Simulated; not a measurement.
PBE against PBE0 for BCl3. Each level is taken at its own relaxed geometries (where no basis is named, def2-TZVP; DFT functionals carry a dispersion term only where D3 is named).

The structure compared is the lowest at PBE0 among those that both levels reach and that pass the checks made (modes over 15 cm⁻¹, clear bonding, no singlet with degenerate open orbitals and, where defined, T1 under 0.022 for singlets or 0.03 for open shells and <S²> within 0.1 of the pure value). Its geometry at PBE0:

```xyz
4

B      0.0000     0.0000     0.0000
Cl     1.6619    -0.2455    -0.4434
Cl    -0.6147    -0.6794     1.4763
Cl    -1.0471     0.9249    -1.0328
```
Charge 0, spin multiplicity 1.

| quantity | PBE | r2SCAN | B3LYP (VWN5) | PBE0 |
|---|---|---|---|---|
| mean Cl–B bond of the singlet (Å) | (withheld) | 1.742 | 1.747 | 1.737 |
| highest mode of the singlet (cm⁻¹) | (withheld) | 957 | 942 | 976 |
| harmonic zero-point energy of the singlet (kcal/mol) | (withheld) | 4.79 | 4.73 | 4.85 |

**Question.** Estimate the withheld PBE values from the levels shown.

**Answer.** 
- mean Cl–B bond of the singlet (Å), PBE: 1.748
- highest mode of the singlet (cm⁻¹), PBE: 938
- harmonic zero-point energy of the singlet (kcal/mol), PBE: 4.67

PBE − PBE0: mean Cl–B bond of the singlet (Å) +0.011; highest mode of the singlet (cm⁻¹) -37; harmonic zero-point energy of the singlet (kcal/mol) -0.17.

Singlets are unrestricted at PBE, r2SCAN, B3LYP (VWN5), PBE0. Only some starts were tried; other isomers or loose complexes may lie lower. Multiplicity 3 is left out (borderline bonding at PBE0). Multiplicity 5 is left out (unconverged or unlike at the two levels, or too high above the lowest end found). Modes are matched by rank, not by symmetry. 

PBE0 is itself an approximate functional, so these are differences between two approximations. Differences are taken before rounding.
Bonds are judged by distance (1.2 times the sum of covalent radii, 1.32 for bridging hydrogen, 1.5 where pieces are held stiffly; atoms across a flat four-ring of two O, N, S or halogen bridges, and doubly bridged s-block atoms, are not joined).
